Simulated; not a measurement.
The multiplicity was assumed; other spin states weren't computed.

Cartesian coordinates (Å):
```xyz
25

Cu    -0.0129     0.0014    -0.0054
N      2.4996    -0.0118     0.0529
H      2.9348     0.8374     0.4494
H      2.9094    -0.7712     0.6214
H      2.9836    -0.1170    -0.8539
N      0.0657     2.1097    -0.0383
H      0.3959     2.5346     0.8426
H      0.7092     2.4669    -0.7622
H     -0.8476     2.5513    -0.2310
N     -0.0731     0.0234     2.1010
H      0.8601     0.1318     2.5290
H     -0.6479     0.7929     2.4787
H     -0.4725    -0.8318     2.5182
N     -2.5001    -0.0139     0.0144
H     -2.9498     0.8549     0.3471
H     -2.9553    -0.1766    -0.8987
H     -2.9228    -0.7376     0.6188
N      0.0585    -2.1065    -0.0197
H      0.4250    -2.5222     0.8508
H     -0.8648    -2.5442    -0.1678
H      0.6686    -2.4766    -0.7653
N     -0.0580     0.0002    -2.1143
H      0.8817     0.0403    -2.5399
H     -0.5097    -0.8354    -2.5181
H     -0.5773     0.7996    -2.5100
```
Charge +2, spin multiplicity 2.

What is the computed charge on the central atom (Mulliken), highest occupied spin orbital and total energy (r2SCAN-D4/def2-TZVP // PBE-D3(BJ)/def2-SVP)?


```
Item                                           Value
-------------------------------------  -------------
charge on the central atom (Mulliken)         0.40 e
highest occupied spin orbital              -13.02 eV
total energy                           -1979.3889 Ha
```
